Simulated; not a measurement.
Two isomers of C4H5Cl: A = `C=C=CCCl`, B = `CC1(Cl)C=C1`.

Computed with an electronic-structure code on PBE0-D4/def2-TZVP structures; ΔE is electronic, products minus reactants. CCSD(T)/CBS adds triple-zeta CCSD(T) − MP2 to the extrapolated MP2 energy (def2 sets, frozen cores). DFT in def2-TZVPP. B3LYP here is the variant with VWN-RPA as its local correlation; programs differ in this. One conformer a species, not always the lowest.

A:

```xyz
10

C     0.192    1.838   -1.045
C     0.372    0.785   -0.308
C     0.543   -0.273    0.433
C    -0.543   -1.252    0.705
Cl   -0.141   -2.870    0.039
H     0.376    1.811   -2.114
H    -0.144    2.776   -0.615
H     1.515   -0.467    0.879
H    -0.687   -1.403    1.775
H    -1.482   -0.944    0.252
```

B:

```xyz
10

C     0.4623    0.4122    1.1410
C    -0.3488    0.1472   -0.0953
Cl   -1.8962    1.1011   -0.0140
C    -0.3844   -1.1188   -0.8329
C     0.1975   -0.1243   -1.4278
H    -0.0902    0.1195    2.0361
H     0.7022    1.4739    1.2258
H     1.3931   -0.1576    1.0988
H    -0.7277   -2.1399   -0.8396
H     0.6922    0.2868   -2.2921
```

(1) Which isomer does CCSD(T)/CBS put lower? Give the gap. (An estimate is asked.)

(2) Give E(B) − E(A) in kJ/mol with B3LYP-D4, MP2/def2-TZVPP, B2PLYP, CCSD(T)/def2-TZVPP, HF/def2-TZVPP, ωB97M-V, r2SCAN-D4. (Best estimate.)

Largest T1 diagnostic: 0.011.

## Answers

(1) The program gave: A, by 60.3 kJ/mol.

(2) The calculation gave: B3LYP-D4 75.0, MP2/def2-TZVPP 47.1, B2PLYP 69.4, CCSD(T)/def2-TZVPP 63.7, HF/def2-TZVPP 80.2, ωB97M-V 58.9, r2SCAN-D4 60.5. None reverses the order clearly.

In def2-TZVPP, CCSD(T) changes the Hartree–Fock value by −16.4 kJ/mol (the triples alone add −1.4 kJ/mol) and MP2 changes it by −33.0 kJ/mol. From PBE to PBE0 (25 % exact exchange), in def2-TZVPP and without D4, E(B) − E(A) moves by −6.6 kJ/mol.

Wall-clock times of runs on species here (10 atoms): PBE0-D4/def2-TZVPP single point (2 runs), 2.4 to 3 s each; r2SCAN-D4/def2-TZVPP single point (2 runs), 4 s each; B97M-V/def2-TZVPP single point, 6 s; wB97M-V/def2-TZVPP single point (2 runs), 9 to 10 s each; CCSD(T)/def2-TZVPP single point (2 runs), 89 s to 1.7 min each; PBE0-D4/def2-TZVP vibrational analysis, 2.4 min. They ran on 4 threads of Arm Neoverse V1 or virtual AMD Turin. The hosts were shared, so the times are rough. The program was a development build.
